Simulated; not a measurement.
`C/C(=C/F)CF` → `C/C(F)=C\F` + `[CH2]` (triplet)  (formal loss of a carbene)

Calculated with an electronic-structure code (gas phase, PBE0-D4/def2-TZVP geometries, no zero-point term in ΔE). CCSD(T)/CBS adds triple-zeta CCSD(T) − MP2 to the extrapolated MP2 energy (def2 sets, frozen cores). This one scheme is used for every species. Double bonds are as drawn, so ΔE can hold a change between cis and trans. Functionals use def2-TZVPP. Triplets are unrestricted, without spin–orbit coupling. One conformer a species, not always the lowest.

```
             level  ΔE (eV)
       LDA (SPW92)     5.27
         r2SCAN-D4     4.31
            B2PLYP     4.48
              BLYP     4.33
           r2SCAN0     4.26
SCS-MP2/def2-TZVPP     4.64
     HF/def2-QZVPP     3.08
     MP2/CBS(def2)     4.75
```

Question: What does CCSD(T)/CBS give? (Estimate.)

Answer: Computed: +4.60 eV. The listed levels differ from it by 0.67, -0.29, -0.12, -0.27, -0.34, 0.04, -1.52, 0.15 eV.

Largest T1 diagnostic among the species: 0.012.

Leaving LDA and LC-ωPBE aside and taking each functional with its dispersion term where it has one, the values, not all of them listed here, spread over 0.40 eV, from r2SCAN0-D4 to ωB97X-V. LDA lies +0.74 eV from PBE without D4. At CCSD(T), def2-SVP lies −0.19 eV from the extrapolated value and def2-TZVPP −0.11 eV. The D4 term adds +0.11 eV with B3LYP and +0.06 eV with PBE0; it sums over pairs of atoms, weighted by their polarisabilities, and B3LYP, whose exchange is more repulsive, gets the larger term.

CCSD(T)/CBS has its own doubt, a few kJ/mol and more with outer-core shells, so smaller differences from it don't rank the levels.

B3LYP here is the variant with VWN-RPA as its local correlation; programs differ in this.

Wall times of runs on species here (3 to 12 atoms): LC-wPBE/def2-TZVPP single point (2 runs), 0.55 to 2.3 s each; r2SCAN-D4/def2-TZVPP single point (3 runs), 0.91 to 3.9 s each; CCSD(T)/def2-SVP single point (3 runs), 0.46 to 8 s each; wB97X-V/def2-TZVPP single point (3 runs), 0.96 to 6 s each; MP2/def2-QZVPP single point (2 runs), 19 to 23 s each; PBE0-D4/def2-TZVP vibrational analysis (3 runs), 1.9 s to 2.6 min each. They ran on 2 to 4 threads of AMD EPYC 7B13 or AMD EPYC 7R13 (where recorded). Some hosts were shared, and the program was a development build.
